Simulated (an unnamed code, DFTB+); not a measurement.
# Loss of C2H6: C3H7N → HNC + C2H6

Species: C3H7N (allylamine) `C=CCN`, singlet; HNC (hydrogen isocyanide) `[C-]#[NH+]`, singlet; C2H6 (ethane) `CC`, singlet. 

Shapes, held fixed at every level: PBE0-D4/def2-TZVP. Flexible molecules stand in one conformer, not always the lowest. Programs: unnamed code, DFTB+ 25.1. The zero-point and thermal change to 298 K, harmonic and unscaled (PBE0-D4/def2-TZVP), is -13.8 kJ/mol.

Problem. Estimate ΔH(298 K) of this reaction.

Solution. The highest level, CCSD(T)/CBS estimate, gives ΔH(298 K) = +45.3 kJ/mol; the levels span -56.6 to +110.3. They disagree on the sign: 8 of 9 are positive. DFTB3-D3(BJ) strays far from the other rows. The column of differences is taken from that level and isn't an error. No measured value is set beside it here. The CBS estimate extrapolates MP2 from def2-TZVPP and def2-QZVPP and adds CCSD(T) − MP2 in the triple-zeta set, cores frozen.

```
                level                    kind  ΔH(298 K) (kJ/mol)  less CCSD(T)/CBS estimate
         DFTB3-D3(BJ)          semi-empirical               -56.6                     -101.9
          HF/def2-SVP            Hartree–Fock                +3.5                      -41.8
        HF/def2-TZVPP            Hartree–Fock                +0.3                      -45.0
     SPW92/def2-TZVPP                     LDA              +110.3                      +65.0
 r2SCAN-D4/def2-TZVPP                meta-GGA               +56.7                      +11.4
r2SCAN0-D4/def2-TZVPP           global hybrid               +60.9                      +15.6
   wB97M-V/def2-TZVPP  range-separated hybrid               +39.8                       -5.5
      CCSD/def2-TZVPP   coupled cluster or CI               +34.3                      -11.0
 CCSD(T)/CBS estimate   coupled cluster or CI               +45.3                        0.0
```

Cost, on various AMD EPYC and Intel Xeon processors (where recorded): PBE0-D4/def2-TZVP vibrational analysis in the unnamed code (3 runs, 3 to 11 atoms), 2.4 to 86 s each on 2 threads. Each time covers all that its run computed. Some hosts were shared, and the unnamed code was a development build.
